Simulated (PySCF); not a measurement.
Ranking problems on computed properties.

Each SMILES stands for a single optimised conformer of the isolated species, non-relativistic unless stated. Electronic properties by PySCF.

The conformers computed, where there is a choice (atom-mapped SMILES and torsion angles):
- `[CH3:1]/[C:2]([F:3])=[P:4]\[c:5]1[cH:6][cH:7][c:8]([F:9])[cH:10][cH:11]1`: C2–P4–C5–C6 64°
- `[CH2:1]=[C:2]([CH3:3])[P@@H:4](=[O:5])[c:6]1[cH:7][cH:8][cH:9][s:10]1`: C1–C2–P4–O5 -16°, C2–P4–C6–C7 -120°
- `[CH3:1][CH:2]([CH3:3])[n:4]1[n:5][n:6][cH:7][c:8]1[SiH3:9]`: C1–C2–N4–N5 -60°
- `[CH3:1][c:2]1[cH:3][p:4][c:5]([CH:6]2[CH2:7][CH2:8]2)[cH:9][n:10]1`: P4–C5–C6–C7 35°
- `[CH3:1][CH2:2]/[CH:3]=[P:4]\[C:5]([F:6])([F:7])[F:8]`: C1–C2–C3–P4 -112°, C3–P4–C5–F6 178°
- `[CH3:1]/[CH:2]=[P:3]/[CH2:4][C:5]([F:6])([F:7])[F:8]`: C2–P3–C4–C5 86°, P3–C4–C5–F6 54°
- `[O:1]=[CH:2][O:3][CH2:4][C:5]([F:6])([F:7])[Cl:8]`: O1–C2–O3–C4 -2°, C2–O3–C4–C5 -109°, O3–C4–C5–F6 -175°

The conformers of `N#C[C@H]1CC/C(=C\Cl)C1` aren't listed.

Question: Rank by dipole moment, lowest first (PBE0/pcSseg-1 at GFN2-xTB geometries).
A. `CC(C)n1nncc1[SiH3]`
B. `Cc1cpc(C2CC2)cn1`
C. `C/C(F)=P\c1ccc(F)cc1`
D. `C=C(C)[P@@H](=O)c1cccs1`

Answer: B (0.89 D), C (1.80 D), D (3.76 D), A (4.18 D).

Question: Rank by smallest rotational constant, lowest first (GFN2-xTB).
A. `CC/C=P\C(F)(F)F`
B. `O=S=O`
C. `Clc1ccccc1`
D. `C/C(F)=P\c1ccc(F)cc1`
E. `C=C(C)[P@@H](=O)c1cccs1`
F. `CC(C)n1nncc1[SiH3]`

Answer: D (0.431 GHz), E (0.593 GHz), F (0.862 GHz), A (1.005 GHz), C (1.246 GHz), B (8.920 GHz).

Question: By how much do the two ends of that ranking differ?

Answer: By 8.489 GHz, between `O=S=O` and `C/C(F)=P\c1ccc(F)cc1`.

Question: Rank by HOMO–LUMO gap, highest first (PBE0/pcSseg-1 at GFN2-xTB geometries).
A. `C(=P/c1ccc(cc1)F)(/C)F`
B. `Cc1cpc(C2CC2)cn1`
C. `C=C(C)[P@@H](=O)C1=CC=CS1`
D. `Clc1ccccc1`
E. `CC(C)N1N=NC=C1[SiH3]`
F. `N#C[C@H]1CC/C(=C\Cl)C1`

Answer: E (7.08 eV), F (6.86 eV), D (6.68 eV), C (6.08 eV), A (5.28 eV), B (5.07 eV).

Question: Rank by electronic spatial extent ⟨r²⟩ about the centre of nuclear charge, highest first (B3LYP/def2-SVPD at GFN2-xTB geometries).
A. `CC/C=P\C(F)(F)F`
B. `C/C=P/CC(F)(F)F`
C. `C(OC=O)C(Cl)(F)F`
D. `O=S=O`

Answer: B (1322 bohr²), A (1199 bohr²), C (1145 bohr²), D (154 bohr²).

Question: Give the two extremes of that set in Å².

Answer: `O=S=O`: 43 Å²; `C/C=P/CC(F)(F)F`: 370 Å².

Question: Rank by HOMO energy, lowest first (PBE0/pcSseg-1 at GFN2-xTB geometries).
A. `C/C(F)=P\c1ccc(F)cc1`
B. `Cc1cpc(C2CC2)cn1`
C. `C=C(C)[P@@H](=O)c1cccs1`
D. `CC(C)n1nncc1[SiH3]`

Answer: D (-7.49 eV), C (-7.29 eV), B (-6.97 eV), A (-6.85 eV).

Wall-clock times: PBE0/pcSseg-1 NMR shielding (6 runs, 12 to 20 atoms), 12 s to 1.8 min each; TDDFT B3LYP/def2-SVPD (4 runs, 3 to 14 atoms), 2.1 s to 2 min each. They ran on one thread of Arm Neoverse N1 (where recorded). Each time covers all that its run computed. Some hosts were shared with other jobs.
